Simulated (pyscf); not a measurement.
Elementary routes open to 1,3-butadiene (H₂C=CH–CH=CH₂) + hydrogen bromide (HBr) in the gas phase (singlet surface):
A. H₂C=CH–CH(CH₃)–Br (Br–H broken; C–H, Br–C formed)
B. H₂C=C=CH–CH₂–Br + hydrogen (H₂) (C–H, Br–H broken; Br–C, H–H formed)

PySCF, gas phase, ωB97X-D3(BJ)/def2-SVP geometries.

Problem. Rank the routes by free-energy barrier at 600 K, lowest first, for ωB97M-D3(BJ)/def2-TZVP energies (ideal gas, 1 atm, RRHO with modes under 100 cm⁻¹ raised to 100, one conformer, R ln 2 for chiral ones without a mode under 150 cm⁻¹).

Solution. A (48.1 kcal/mol), B (87.3 kcal/mol)

Route A is the fastest of these, ahead of the next by 39.2 kcal/mol. The most stable products are those of A (ΔG = +4.8 kcal/mol), so kinetics and thermodynamics agree. At 1200 K A is still the fastest. Only these routes are compared; each barrier is that of the saddle found, and lower ones may exist. Elements up to Kr have no core potential and no relativistic terms here.
